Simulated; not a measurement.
Input (RPA@PBE/cc-pVTZ):

Input:
```yaml
crystal:
  periodic: [false, false, false]
  atoms:
    - {symbol: O, position_ang: [1.15068096, 0.42824865, 0.09179791]}
    - {symbol: C, position_ang: [-0.10338610, 0.45021270, -0.03519247]}
    - {symbol: H, position_ang: [-0.49921735, 1.46156535, -0.13065563]}
    - {symbol: C, position_ang: [-0.97888339, -0.70394869, -0.05936598]}
    - {symbol: H, position_ang: [-0.46740324, -1.65944770, 0.04461686]}
    - {symbol: H, position_ang: [-1.73208376, -0.57280653, 0.73132609]}
    - {symbol: H, position_ang: [-1.55913685, -0.66788082, -0.99301904]}
    - {symbol: H, position_ang: [1.54601043, -0.46500352, 0.18069910]}
basis:
  gaussian:
    orbitals: cc-pVTZ
hamiltonian:
  xc: pbe
total_charge: 1
magnetization: {spin_polarized: false}
correlation: {method: rpa, electrons: outside_noble_gas}
```

End of the output:

```
integrals: 0.18 GiB planned
913 factors; integrals over basis functions are off by at most 1.5e-3 eV
mean field: 0.62 GiB planned
mean field evaluation 1: about -4175.8836 eV, gradient 9.0e1 eV
mean field evaluation 2: about -4175.8743 eV, gradient 9.0e1 eV
mean field evaluation 4: about -4187.8688 eV, gradient 3.9e1 eV
mean field evaluation 8: about -4190.7593 eV, gradient 7.7e-1 eV
mean field evaluation 16: about -4190.7574 eV, gradient 1.7e-5 eV
mean field -4190.75740612 eV, -154.0074940773 hartree, gradient 3.5e-6 eV, S^2 0.000000; 0 other end points of the search recorded, 0 dependent functions left out
3 core orbitals not correlated
reference -4170.27734266 eV, -153.2548656272 hartree; 9, 9 occupied and 148, 148 virtual orbitals, 913 factors
Total energy: -4195.16159266 eV, -154.1693449475 hartree
```

It need not be the lowest isomer of its formula.
